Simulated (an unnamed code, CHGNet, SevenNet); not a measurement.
# How the volume per atom of 1T (CdI2-type) HfTe2 moves with the method

No measured value is used here.

| level (code) | value (Å³/atom) |
|---|---|
| CHGNet 0.3.0 (CHGNet) | 40.53 |
| SevenNet-0 (SevenNet) | 30.44 |
| SevenNet-l3i5 (SevenNet) | 32.05 |
| LDA (unnamed code) | 27.65 |
| PBE (unnamed code) | 32.95 |
| PBEsol (unnamed code) | 28.75 |
| PBE-D4 (unnamed code) | 29.13 |
| rVV10 (unnamed code) | 31.34 |

Density-functional levels without +SOC have no spin–orbit coupling. CHGNet 0.3.0: the cell moved over 20 % in volume from its start. CHGNet 0.3.0, SevenNet-0, SevenNet-l3i5, LDA, PBE, PBEsol, PBE-D4, rVV10: the relaxation could not lower the start's symmetry, so the cell can be a saddle point above a distorted one. LDA, PBE, PBEsol: the cell comes from a level without a dispersion term, which matters for the spacing of layers, chains or molecules. Cutoffs and k meshes differ between the levels. The unnamed code's density-functional and Hartree–Fock values are scalar-relativistic unless marked +SOC, with PAW data made under PBE.

Machine-learned potentials (CHGNet 0.3.0, SevenNet-0, SevenNet-l3i5) are trained on DFT data, which may include these solids.

The unnamed code is a quantum-chemistry and plane-wave program.
